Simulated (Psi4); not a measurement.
**wB97X/def2-TZVPP run of SiH3F (SMILES F[SiH3])**

Aim: the vertical singlet–triplet gap of SiH3F at wB97X/def2-TZVPP, from 2 runs. 

The results are computed with Psi4 1.11.

4 further runs of the same task are left out: 4 set aside as unsound or not needed.

**1. Starting point**

SiH3F: 5 atoms, total charge 0, spin state singlet. SMILES: `F[SiH3]`. The coordinates come from a PBE0-D4/def2-TZVP relaxation.

Bond lengths: F1–Si2 1.600 Å, Si2–H3 1.482 Å, Si2–H4 1.482 Å, Si2–H5 1.482 Å. Angles: F1–Si2–H3 108.3°, F1–Si2–H4 108.3°, F1–Si2–H5 108.3°, H3–Si2–H4 110.6°, H3–Si2–H5 110.6°, H4–Si2–H5 110.6°.

**2. The energy at wB97X/def2-TZVPP**

The input, fh3si.py:

```python
import psi4

psi4.set_memory('1600 MB')
psi4.set_num_threads(1)
psi4.core.set_output_file('psi4.out', False)

molecule = psi4.geometry("""
0 1
F
Si 1 1.59994
H 2 1.481757 1 108.32834
H 2 1.48166 3 110.58575 1 118.57536
H 2 1.481652 4 110.58883 3 -122.84593
symmetry c1
no_reorient
no_com
""")

psi4.set_options({
    'basis': 'def2-TZVPP',
    'puream': True,
    'e_convergence': 1e-09,
    'd_convergence': 1e-08,
    'scf_type': 'pk',
    'dft_radial_points': 99,
    'dft_spherical_points': 590,
})

e, wfn = psi4.energy("wb97x", return_wfn=True)
print(f'total energy {e:.8f} hartree = {e * 27.211386:.5f} eV')
```

Run with:

```bash
$ python fh3si.py
```

psi4.out:

```text
[...]
  Running in c1 symmetry.
[...]
  Nuclear repulsion =   63.042811053705492
[...]
  Multiplicity = 1
[...]
  Nalpha       = 13
  Nbeta        = 13
[...]
    Number of basis functions: 115
[...]
   @RKS iter   1:  -391.16571812980845   -5.34617e-01   3.68348e-03 ADIIS/DIIS
[...]
   @RKS iter  10:  -391.21692768844923   -2.84217e-12   2.99869e-09 DIIS
[...]
    Orbital Energies [Eh]
    ---------------------
    Doubly Occupied:
       1A    -66.152088     2A    -24.729728     3A     -5.410629
       4A     -3.768355     5A     -3.764919     6A     -3.764919
       7A     -1.311136     8A     -0.686913     9A     -0.567762
      10A     -0.563557    11A     -0.563555    12A     -0.450825
      13A     -0.450811
[...]
  @RKS Final Energy:  -391.21692768844923
   => Energetics <=
    Nuclear Repulsion Energy =             63.0428110537054920
    One-Electron Energy =                -667.9007673654191422
    Two-Electron Energy =                 237.6943620862311377
    DFT Exchange-Correlation Energy =     -24.0533334629667124
    Empirical Dispersion Energy =           0.0000000000000000
    VV10 Nonlocal Energy =                  0.0000000000000000
    Total Energy =                       -391.2169276884492319
[...]
 Multipole Moments:
 ------------------------------------------------------------------------------------
     Multipole            Electronic (a.u.)      Nuclear  (a.u.)        Total (a.u.)
 ------------------------------------------------------------------------------------
 L = 1.  Multiply by 2.5417464519 to convert [e a0] to [Debye]
 Dipole X            :          0.0001137           -0.0000732            0.0000405
 Dipole Y            :          0.0002234           -0.0001373            0.0000860
 Dipole Z            :         -3.4073479            3.9160632            0.5087153
 Magnitude           :                                                    0.5087153
[...]
```

The script printed:

```text
total energy -391.21692769 hartree = -10645.55483 eV
```

Run time: 24 s. Hardware: 1 thread of Intel Xeon at 2.80GHz (Skylake/Cascade Lake), shared host; peak memory 0.84 GiB.

**3. The triplet**

The input, fh3si.dat:

```
memory 1600 mb

molecule {
  0 3
  F     -2.40864492     0.30764741     1.62138501
  Si     0.08182514    -0.03647171    -0.05801459
  H     -0.69504127    -0.36396125    -2.72819761
  H      1.45244350    -2.30149745     0.85340032
  H      1.66390385     2.25519916     0.23319220
  units bohr
  symmetry c1
}

set globals {
  basis def2-TZVPP
  reference uks
  puream true
  e_convergence 1e-09
  d_convergence 1e-08
  scf_type pk
  dft_radial_points 99
  dft_spherical_points 590
  maxiter 100
}

result, w = energy('wb97x', return_wfn=True)
oeprop(w, 'LOWDIN_CHARGES', 'MAYER_INDICES', 'MULLIKEN_CHARGES')
print_variables()
```

Run with:

```bash
$ psi4 fh3si.dat fh3si.out -n 1
```

fh3si.out, cut to the lines that bear on the results:

```text
[...]
  Running in c1 symmetry.
[...]
  Nuclear repulsion =   63.042807294126760
[...]
  Multiplicity = 3
[...]
  Nalpha       = 14
  Nbeta        = 12
[...]
    Number of basis functions: 115
[...]
   @UKS iter   1:  -390.85755840854398   -2.26456e-01   3.74394e-03 ADIIS/DIIS
[...]
   @UKS iter  28:  -390.92324520330777   -2.72848e-11   9.14853e-09 DIIS
[...]
   @S^2 Observed:                2.006433705E+00
[...]
  @UKS Final Energy:  -390.92324520330777
   => Energetics <=
    Nuclear Repulsion Energy =             63.0428072941267601
    One-Electron Energy =                -667.1255453209848838
    Two-Electron Energy =                 237.1331725898957643
    DFT Exchange-Correlation Energy =     -23.9736797663454269
    Empirical Dispersion Energy =           0.0000000000000000
    VV10 Nonlocal Energy =                  0.0000000000000000
    Total Energy =                       -390.9232452033077720
[...]
 Multipole Moments:
 ------------------------------------------------------------------------------------
     Multipole            Electronic (a.u.)      Nuclear  (a.u.)        Total (a.u.)
 ------------------------------------------------------------------------------------
 L = 1.  Multiply by 2.5417464519 to convert [e a0] to [Debye]
 Dipole X            :         -3.2019454            3.2256518            0.0237063
 Dipole Y            :          0.3721948           -0.4457978           -0.0736030
 Dipole Z            :          1.6465387           -2.1753133           -0.5287746
 Magnitude           :                                                    0.5343987
[...]
  Mulliken Charges: (a.u.)
   Center  Symbol    Alpha    Beta     Spin     Total
       1     F     4.68992  4.53238  0.15754 -0.22230
       2    SI     7.59656  6.51062  1.08594 -0.10718
       3     H     0.64721  0.13877  0.50843  0.21402
       4     H     0.53324  0.40894  0.12430  0.05783
       5     H     0.53308  0.40929  0.12379  0.05763
   Total alpha = 14.00000, Total beta = 12.00000, Total charge = -0.00000
  Lowdin Charges: (a.u.)
   Center  Symbol    Alpha    Beta     Spin     Total
       1     F     4.55589  4.37883  0.17707  0.06528
[...]
```

Run time: 77 s. Hardware: 1 thread of Intel Xeon at 2.80GHz (Skylake/Cascade Lake), shared host; peak memory 0.84 GiB.

**4. Results**

At wB97X/def2-TZVPP:

| quantity | value |
| --- | --- |
| singlet: total energy | -391.21693 Eh |
| singlet: dipole moment | 1.29 D |
| singlet: HOMO energy | -12.27 eV |
| singlet: LUMO energy | 1.98 eV |
| singlet: HOMO–LUMO gap | 14.25 eV |
| triplet: total energy | -390.92325 Eh |
| triplet: dipole moment | 1.36 D |
| triplet: HOMO energy (highest over α and β) | -4.61 eV |
| triplet: ⟨S²⟩ | 2.006 |
| vertical energy of the triplet above the singlet | 7.992 eV |

At this shape the triplet lies 7.99 eV (771 kJ/mol) above the singlet.
